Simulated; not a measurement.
PBE against CCSD(T) for C2H2. Each level is taken at its own relaxed geometries (where no basis is named, def2-TZVP; correlated levels with the program's default frozen cores; DFT functionals carry a dispersion term only where D3 is named; B3LYP without a tag has the VWN-RPA local term).

The structure compared is the lowest at CCSD(T) among those that both levels reach and that pass the checks made (modes over 15 cm⁻¹, clear bonding, no singlet with degenerate open orbitals and, where defined, T1 under 0.022 for singlets or 0.03 for open shells and <S²> within 0.1 of the pure value). Its geometry at PBE:

```xyz
4

C     -0.5327     0.0595    -0.2781
C      0.5328    -0.0593     0.2779
H     -1.4777     0.1650    -0.7710
H      1.4776    -0.1652     0.7712
```
Charge 0, spin multiplicity 1.

| quantity | B3LYP/6-31G* | HF/STO-3G | PBE | r2SCAN | B3LYP (VWN5) | PBE0 | MP2/6-31G* | CCSD(T) |
|---|---|---|---|---|---|---|---|---|
| mean C–C bond of the singlet (Å) | 1.205 | 1.168 | 1.208 | 1.199 | 1.197 | 1.197 | 1.218 | ? |
| mean C–H bond of the singlet (Å) | 1.067 | 1.065 | 1.071 | 1.064 | 1.063 | 1.065 | 1.066 | ? |
| highest mode of the singlet (cm⁻¹) | 3542 | 4023 | 3444 | 3523 | 3513 | 3528 | 3568 | ? |
| harmonic zero-point energy of the singlet (kcal/mol) | 16.71 | 20.36 | 16.24 | 16.80 | 16.82 | 16.95 | 16.14 | ? |

Q: Estimate the withheld CCSD(T) values from the levels shown.

A: 
- mean C–C bond of the singlet (Å), CCSD(T): 1.210
- mean C–H bond of the singlet (Å), CCSD(T): 1.066
- highest mode of the singlet (cm⁻¹), CCSD(T): 3496
- harmonic zero-point energy of the singlet (kcal/mol), CCSD(T): 16.46

PBE − CCSD(T): mean C–C bond of the singlet (Å) -0.002; mean C–H bond of the singlet (Å) +0.005; highest mode of the singlet (cm⁻¹) -52; harmonic zero-point energy of the singlet (kcal/mol) -0.21.

Singlets are restricted at MP2/6-31G*. Singlets are unrestricted at B3LYP/6-31G*, HF/STO-3G, PBE, r2SCAN, B3LYP (VWN5), PBE0, CCSD(T). CCSD(T) started from a stationary point reached with PBE0/def2-TZVP. Only some starts were tried; other isomers or loose complexes may lie lower. Multiplicity 3 is left out (a doubt on the state at CCSD(T)). Modes are matched by rank, not by symmetry. 

CCSD(T) is a level with limits of its own, so these are differences from it and not errors. Differences are taken before rounding.
Bonds are judged by distance (1.2 times the sum of covalent radii, 1.32 for bridging hydrogen, 1.5 where pieces are held stiffly; atoms across a flat four-ring of two O, N, S or halogen bridges, and doubly bridged s-block atoms, are not joined).
